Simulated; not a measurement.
The input, for the program:

```yaml
crystal:
  periodic: [false, false, false]
  atoms:
    - {symbol: Sn, position_ang: [0.000000, 0.000000, 0.000000]}
    - {symbol: H, position_ang: [0.000000, 0.000000, 1.806000]}
basis:
  gaussian: {orbitals: def2-mTZVP}
total_charge: -1
magnetization: {spin_polarized: true, initial_magnetization: 2}
correlation: {method: mp2, electrons: all}
frozen_core: true
```

```sh
$ dft run in.yaml --threads 1 --pin off --events-out ev --progress --plain --max-ram 2393MiB
```

Question: One thing in this input was set wrong on purpose, beside settings that are merely unusual. What is the gravest fault, and what does the program do?

Answer: Unknown input key. How the run ends: refused.
```
Error: YAML parse error: error: line 11 column 1: unknown field `frozen_core`, expected one of crystal, accuracy, basis, kpoints, hamiltonian, magnetization, projection, total_charge, correlation, batch, efield, external_charges, scf, relax, neb, saddle, md, ramp, phonons, dielectric, real_time, elastic, magnetic_configurations, gw, evaluate, workflow, output, checkpoint, execution
  --> <input>:11:1
   |
 9 | magnetization: {spin_polarized: true, initial_magnetization: 2}
10 | correlation: {method: mp2, electrons: all}
11 | frozen_core: true
   | ^ unknown field `frozen_core`, expected one of crystal, accuracy, basis, kpoints, hamiltonian, magnetization, projection, total_charge, correlation, batch, efield, external_charges, scf, relax, neb, saddle, md, ramp, phonons, dielectric, real_time, elastic, magnetic_configurations, gw, evaluate, workflow, output, checkpoint, execution
```

The MP2/def2-mTZVP run behind this (2 atoms in its input) lasted 0.03 s of wall time on one thread of Arm Neoverse V1. The host was shared with other jobs. The program was a development build.
